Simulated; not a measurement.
C4H5F can be A, `CCC#CF`, or B, `CC1(F)C=C1`.

Computed with an electronic-structure code on PBE0-D4/def2-TZVP structures; ΔE is electronic, products minus reactants. CCSD(T)/CBS is the MP2 limit (def2-TZVPP, def2-QZVPP) plus CCSD(T) − MP2 in def2-TZVPP, frozen cores. Functionals use def2-TZVPP.

**Question.** Which is lower in electronic energy at CCSD(T)/CBS, and by how much? (Best estimate.)

**Answer.** The program gave: B, by 4.8 kcal/mol.

**Question.** Give E(B) − E(A) in kcal/mol with LDA (SPW92), CCSD(T)/def2-TZVPP, CCSD/def2-TZVPP, MP2/def2-TZVPP, CCSD(T)/def2-SVP, PBE0-D4, PBE-D4. (Estimate.)

**Answer.** Computed: LDA (SPW92) -8.7, CCSD(T)/def2-TZVPP -3.7, CCSD/def2-TZVPP -3.3, MP2/def2-TZVPP -3.9, CCSD(T)/def2-SVP -2.8, PBE0-D4 -7.2, PBE-D4 -6.5. None reverses the order clearly.

**Question.** Does the order hold for the free energy at 298.15 K (harmonic terms from PBE0-D4)? (An estimate is asked.)

**Answer.** The calculation gave: Yes: G(B) − G(A) = -5.0 kcal/mol.

Largest T1 diagnostic: 0.011.

At CCSD(T), def2-SVP lies +2.0 kcal/mol from the extrapolated value and def2-TZVPP +1.1 kcal/mol. From BLYP to BHLYP (50 % exact exchange), in def2-TZVPP and without D4, E(B) − E(A) moves by −1.9 kcal/mol.

Wall-clock times of runs on species here (10 atoms): PBE-D4/def2-TZVPP single point (2 runs), 3.5 to 3.6 s each; CCSD(T)/def2-SVP single point (2 runs), 7 to 7.5 s each; MP2/def2-QZVPP single point (2 runs), 33 s each; PBE0-D4/def2-TZVP vibrational analysis (2 runs), 3.1 to 3.4 min each. They ran on 2 threads of Arm Neoverse V1. The hosts were shared, and the program was a development build.
